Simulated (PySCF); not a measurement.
# [CH3]− (SMILES [CH3-]) at 6 levels

Wanted: a comparison of 6 runs (UPBE0/6-31G, r2SCAN/6-31G, BCCD(T)/6-31G, CCSDT(Q)/6-31G, CCSDT/6-31G, CISD/6-31G) of [CH3]−. Input form: a Python script.

The calculation is run with PySCF 2.14.0.

2 further runs of the same task are left out: 2 set aside as unsound or not needed.

## Step 1: Starting point

The species is [CH3]− (4 atoms), meant as a singlet with charge -1. As SMILES, `[CH3-]`. The C1–H3 distance was set to 3.111 Å, away from the relaxed value. At this shape a bond of the SMILES string is far longer than usual.

Bond lengths: C1–H2 1.111 Å, C1–H4 1.111 Å. Angles: H2–C1–H4 104.7°.

## Step 2: A single-point energy at UPBE0/6-31G (run 1)

Input file input.py:

```python
from pyscf import gto, dft

mol = gto.M(
    atom='''
C      1.000140    -0.241526     1.897460
H      1.281040     0.813844     2.101500
H     -0.783290    -0.107350    -0.647820
H      1.941580    -0.723736     1.557590
''',
    charge=-1,
    verbose=4,
    max_memory=1860,
    basis='6-31g',
)

calc0 = dft.UKS(mol)
calc0.xc = 'pbe0'
calc0.grids.level = 5
calc0.conv_tol = 1e-10
calc0.kernel()
if not calc0.converged:
    calc0 = calc0.newton().run(calc0.mo_coeff, calc0.mo_occ)
for _ in range(3):
    mo, _, stable, _ = calc0.stability(return_status=True)
    if stable:
        break
    calc0.kernel(calc0.make_rdm1(mo, calc0.mo_occ))

e_tot = calc0.e_tot
print(f'total energy: {e_tot:.8f} hartree')
```

Command:

```console
$ OMP_NUM_THREADS=1 python input.py
```

Output:

```text
PySCF version 2.14.0

[INPUT] num. atoms = 4
[INPUT] num. electrons = 10
[INPUT] charge = -1
[INPUT] spin (= nelec alpha-beta = 2S) = 0
[INPUT] symmetry False subgroup None
[INPUT] Mole.unit = angstrom
[INPUT] Symbol           X                Y                Z      unit          X                Y                Z       unit  Magmom
[INPUT]  1 C      1.000140000000  -0.241526000000   1.897460000000 AA    1.889990686223  -0.456417991962   3.585679732317 Bohr   0.0
[INPUT]  2 H      1.281040000000   0.813844000000   2.101500000000 AA    2.420814754613   1.537942268121   3.971259450773 Bohr   0.0
[INPUT]  3 H     -0.783290000000  -0.107350000000  -0.647820000000 AA   -1.480203576111  -0.202862099472  -1.224202378016 Bohr   0.0
[INPUT]  4 H      1.941580000000  -0.723736000000   1.557590000000 AA    3.669054448933  -1.367662826488   2.943418514361 Bohr   0.0

nuclear repulsion = 7.33436692101954
number of shells = 11
number of NR pGTOs = 34
number of NR cGTOs = 15
basis = 6-31g
ecp = {}

[... 94 lines left out ...]
converged SCF energy = -39.5655340457591  <S^2> = 6.121148e-11  2S+1 = 1
[... 92 lines left out ...]
converged SCF energy = -39.5821959930866  <S^2> = 0.74464428  2S+1 = 1.9946371
[... 2 lines left out ...]
total energy: -39.58219599 hartree
```

Run time: 9.9 s. Hardware: 1 thread of Arm Neoverse V1, shared host; peak memory 0.32 GiB.

## Step 3: A single-point energy at r2SCAN/6-31G (run 2)

Input file input.py:

```python
from pyscf import gto, dft

mol = gto.M(
    atom='C 1.000140 -0.241526 1.897460; H 1.281040 0.813844 2.101500; H -0.783290 -0.107350 -0.647820; H 1.941580 -0.723736 1.557590',
    basis='6-31g',
    spin=0,
    verbose=4,
    charge=-1,
    max_memory=1860,
)

mf = dft.RKS(mol, xc='r2scan')
mf.grids.level = 5
mf.conv_tol = 1e-10
mf.kernel()
if not mf.converged:
    mf = mf.newton().run(mf.mo_coeff, mf.mo_occ)

e_final = mf.e_tot
print('E(%s) = %.9f' % ('R2SCAN', e_final))
```

Command:

```console
$ OMP_NUM_THREADS=1 python input.py
```

Output:

```text
PySCF version 2.14.0

[INPUT] num. atoms = 4
[INPUT] num. electrons = 10
[INPUT] charge = -1
[INPUT] spin (= nelec alpha-beta = 2S) = 0
[INPUT] symmetry False subgroup None
[INPUT] Mole.unit = angstrom
[INPUT] Symbol           X                Y                Z      unit          X                Y                Z       unit  Magmom
[INPUT]  1 C      1.000140000000  -0.241526000000   1.897460000000 AA    1.889990686223  -0.456417991962   3.585679732317 Bohr   0.0
[INPUT]  2 H      1.281040000000   0.813844000000   2.101500000000 AA    2.420814754613   1.537942268121   3.971259450773 Bohr   0.0
[INPUT]  3 H     -0.783290000000  -0.107350000000  -0.647820000000 AA   -1.480203576111  -0.202862099472  -1.224202378016 Bohr   0.0
[INPUT]  4 H      1.941580000000  -0.723736000000   1.557590000000 AA    3.669054448933  -1.367662826488   2.943418514361 Bohr   0.0

nuclear repulsion = 7.33436692101954
number of shells = 11
number of NR pGTOs = 34
number of NR cGTOs = 15
basis = 6-31g
ecp = {}

[... 60 lines left out ...]
converged SCF energy = -39.599626374823
E(R2SCAN) = -39.599626375
```

Run time: 2.6 s. Hardware: 1 thread of Arm Neoverse V1, shared host; peak memory 0.17 GiB.

Runs 3 to 5 aren't shown in full; the table further down has their settings and results.

## Step 4: A single-point energy at CISD/6-31G (run 6)

Input file run.py:

```python
from pyscf import gto, ci

mol = gto.Mole()
mol.atom = 'C 1.000140 -0.241526 1.897460; H 1.281040 0.813844 2.101500; H -0.783290 -0.107350 -0.647820; H 1.941580 -0.723736 1.557590'
mol.basis = '6-31g'
mol.verbose = 4
mol.charge = -1
mol.max_memory = 1860
mol.build()

mf = mol.RHF()
mf.conv_tol = 1e-10
mf.kernel()
if not mf.converged:
    mf = mf.newton().run(mf.mo_coeff, mf.mo_occ)

cisd = ci.CISD(mf, frozen=1)
cisd.kernel()
e_tot = cisd.e_tot
print('Final energy', e_tot)
```

Command:

```console
$ OMP_NUM_THREADS=1 python run.py
```

Output:

```text
PySCF version 2.14.0

[INPUT] num. atoms = 4
[INPUT] num. electrons = 10
[INPUT] charge = -1
[INPUT] spin (= nelec alpha-beta = 2S) = 0
[INPUT] symmetry False subgroup None
[INPUT] Mole.unit = angstrom
[INPUT] Symbol           X                Y                Z      unit          X                Y                Z       unit  Magmom
[INPUT]  1 C      1.000140000000  -0.241526000000   1.897460000000 AA    1.889990686223  -0.456417991962   3.585679732317 Bohr   0.0
[INPUT]  2 H      1.281040000000   0.813844000000   2.101500000000 AA    2.420814754613   1.537942268121   3.971259450773 Bohr   0.0
[INPUT]  3 H     -0.783290000000  -0.107350000000  -0.647820000000 AA   -1.480203576111  -0.202862099472  -1.224202378016 Bohr   0.0
[INPUT]  4 H      1.941580000000  -0.723736000000   1.557590000000 AA    3.669054448933  -1.367662826488   2.943418514361 Bohr   0.0

nuclear repulsion = 7.33436692101954
number of shells = 11
number of NR pGTOs = 34
number of NR cGTOs = 15
basis = 6-31g
ecp = {}

******** <class 'pyscf.scf.hf.RHF'> ********
method = RHF
initial guess = minao
damping factor = 0
level_shift factor = 0
DIIS = <class 'pyscf.scf.diis.CDIIS'>
diis_start_cycle = 1
diis_space = 8
diis_damp = 0
SCF conv_tol = 1e-10
SCF conv_tol_grad = None
SCF max_cycles = 50
direct_scf = True
direct_scf_tol = 1e-13
Set gradient conv threshold to 1e-05
Initial guess from minao.
init E= -38.9052827453665
  HOMO = -0.175010192609981  LUMO = -0.0778921855659829  gap/eV = 2.64272
cycle= 1 E= -39.2692112500516  delta_E= -0.364  |g|= 0.223  |ddm|=  1.6
  HOMO = 0.0437491149114779  LUMO = 0.244409079866636  gap/eV = 5.46024
cycle= 2 E= -39.2910037637324  delta_E= -0.0218  |g|= 0.0649  |ddm|= 0.352
  HOMO = 0.0129806023592203  LUMO = 0.276465232298871  gap/eV = 7.16978
cycle= 3 E= -39.2931297867434  delta_E= -0.00213  |g|= 0.0271  |ddm|= 0.114
  HOMO = 0.00907177676321891  LUMO = 0.26794957190323  gap/eV = 7.04442
cycle= 4 E= -39.2938020063436  delta_E= -0.000672  |g|= 0.0136  |ddm|= 0.0571
  HOMO = 0.00961625755119666  LUMO = 0.2687326210125  gap/eV = 7.05092
cycle= 5 E= -39.2943582946734  delta_E= -0.000556  |g|= 0.00754  |ddm|= 0.0696
  HOMO = 0.00791510293638553  LUMO = 0.26892440528487  gap/eV = 7.10242
cycle= 6 E= -39.2945945647388  delta_E= -0.000236  |g|= 0.00229  |ddm|= 0.0592
  HOMO = 0.00697416562006437  LUMO = 0.268509664137226  gap/eV = 7.11674
cycle= 7 E= -39.2946110702368  delta_E= -1.65e-05  |g|= 0.000365  |ddm|= 0.0174
  HOMO = 0.0067208649857653  LUMO = 0.268632135736881  gap/eV = 7.12697
cycle= 8 E= -39.2946113450669  delta_E= -2.75e-07  |g|= 3.75e-05  |ddm|= 0.00257
  HOMO = 0.00672943995374564  LUMO = 0.268604717720979  gap/eV = 7.12599
cycle= 9 E= -39.2946113466742  delta_E= -1.61e-09  |g|= 7.35e-06  |ddm|= 0.000162
  HOMO = 0.00672991524783528  LUMO = 0.268608079237109  gap/eV = 7.12607
cycle= 10 E= -39.2946113467519  delta_E= -7.77e-11  |g|= 2.01e-06  |ddm|= 3.28e-05
  HOMO = 0.00673098401481731  LUMO = 0.268607115340823  gap/eV = 7.12601
Extra cycle  E= -39.2946113467548  delta_E= -2.82e-12  |g|= 6.49e-07  |ddm|= 5.16e-06
converged SCF energy = -39.2946113467548

******** <class 'pyscf.ci.cisd.RCISD'> ********
CISD nocc = 4, nmo = 14
frozen orbitals 1
max_cycle = 50
direct = 0
conv_tol = 1e-09
max_cycle = 50
max_space = 12
lindep = 0
nroots = 1
Init t2, MP2 energy = -0.0872168722675679
RCISD converged
E(RCISD) = -39.40763405226718  E_corr = -0.113022705512423
Final energy -39.407634052267184
```

Run time: 0.85 s. Hardware: 1 thread of Arm Neoverse V1, shared host; peak memory 0.12 GiB.

## Step 5: All runs side by side

```tsv
run	level	follow instability	integration grid	energy (Eh)	HOMO energy (eV)	LUMO energy (eV)	HOMO–LUMO gap (eV)	wall time
1	UPBE0/6-31G	yes	5	-39.582196	1.69	4.21	2.52	9.9 s
2	r2SCAN/6-31G	–	5	-39.599626	2.12	3.09	0.97	2.6 s
3	BCCD(T)/6-31G	–	–	-39.431397	–	–	–	1.3 s
4	CCSDT(Q)/6-31G	–	–	-39.431666	0.18	7.31	7.13	1.6 s
5	CCSDT/6-31G	–	–	-39.431757	0.18	7.31	7.13	1.6 s
6	CISD/6-31G	–	–	-39.407634	0.18	7.31	7.13	0.85 s
```

## Step 6: Results

```
                                                    quantity         value
                                         run 6: total energy  -39.40763 Eh
                  run 6: HOMO energy (Hartree–Fock orbitals)       0.18 eV
                  run 6: LUMO energy (Hartree–Fock orbitals)       7.31 eV
run 6: HOMO–LUMO gap (to an unbound level, set by the basis)       7.13 eV
           run 6: correlation energy (1 core orbital frozen)    -113.0 mEh
```

What this shows: Totals of different functionals can't be ranked against each other. In runs 1, 2, 4, 5, 6 the HOMO lies above zero, so the outermost electron may be held by the basis alone. Spin contamination of the reference: run 1 ⟨S²⟩ = 0.74. Where it is this large, the reference is a mixture of spin states, and values that rest on it are in doubt. All runs together took 18 s, the longest 9.9 s.
